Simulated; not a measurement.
Trial structure: Acetylene (intended: bonds C1–C2, C1–H3, C2–H4), all coordinates scaled by 0.88.

```xyz
4

C     -0.4913     0.0702    -0.1722
C      0.4913    -0.0702     0.1722
H     -1.3550     0.1938    -0.4748
H      1.3550    -0.1938     0.4748
```
Charge 0, spin multiplicity 3.

Method: frozen-core CCSD(T)/def2-TZVP, unrestricted.

The run did not converge; its last values are not results. Cause: geometry relaxation stalled after 112 steps at max|allowed force component| = 1.39e-1 eV/Å: a line search along the steepest descent rejected every trial down to a displacement of 2.8e-6 Å, where the energy changed by +2.57e-6 eV against the -9.58e-7 eV the ….

It made 112 energy evaluations.
